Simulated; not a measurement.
Solid chlorine, treated with PBEsol-D3(BJ) (PAW).

Run with plane-wave cutoff 520 eV, 10×10×4 k mesh (along the axes of the cell as run), Fermi–Dirac smearing 0.01 eV, scalar-relativistic PAW data made under PBE.

On both sides of the equilibrium volume: at 23.390 Å³/atom the pressure is 0.23 GPa and the direct gap at Γ 1.981 eV; at 24.345 Å³/atom they are -0.21 GPa and 2.002 eV. The fitted bulk modulus is 11.0 GPa.

Task: Work out the volume deformation potential of this gap and its pressure coefficient, in two ways.

Result: a_V = dE_g/d ln V = (2.002 − 1.981)/ln(24.345/23.390) = 0.52 eV. Since dP = −B d ln V, dE_g/dP = −a_V/B = -47 meV/GPa. Straight from the pressures: (1.981 − 2.002)/(0.23 − (-0.21)) = -48 meV/GPa. At this level and over this range the gap at Γ narrows under pressure.

Note: the bulk modulus comes from volumes at which shape and atoms were relaxed.
